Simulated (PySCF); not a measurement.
CH₃Cl, triplet, at the geometry of the source list (a higher spin typed on purpose: for a closed-shell molecule this is an excited state), atoms displaced at random by about 0.08 Å a coordinate; R2SCAN/def2-SVP, gradient by finite differences (PySCF).

The PySCF input:
```python
from pyscf import gto, scf, dft

mol = gto.M(
    atom='''
C    -0.23157436    0.04089890   -0.00692465
Cl    1.66664859    0.12358669    0.03894807
H    -0.40947291   -0.62935918   -0.77177460
H    -0.57131393   -0.40318717    0.93741881
H    -0.45569468    1.03819647   -0.15051964
''',
    basis='def2-svp',
    spin=2,
    verbose=3,
)

mf = dft.UKS(mol)
mf.xc = 'r2scan'
mf.conv_tol = 1e-11
mf.kernel()
scan, done = mf.as_scanner(), []
scan.scf_summary = {}
def energy(d):
    c = mol.atom_coords()
    c[0, 2] += d
    e = scan(mol.set_geom_(c, unit='Bohr', inplace=False))
    done.append(scan.converged)
    return e
h = 0.05
fd = (energy(h) - energy(-h)) / (2 * h)
print('dE/dx =', fd)
```

What the program printed (banner, timings and long lists left out):

```
converged SCF energy = -499.641854190451  <S^2> = 2.0056674  2S+1 = 3.0037759

WARN: Mole.unit (angstrom) is changed to Bohr

converged SCF energy = -499.64334119731  <S^2> = 2.0057597  2S+1 = 3.0038374

WARN: Mole.unit (angstrom) is changed to Bohr

converged SCF energy = -499.639631498481  <S^2> = 2.005613  2S+1 = 3.0037397
dE/dx = -0.03709698829595709
```
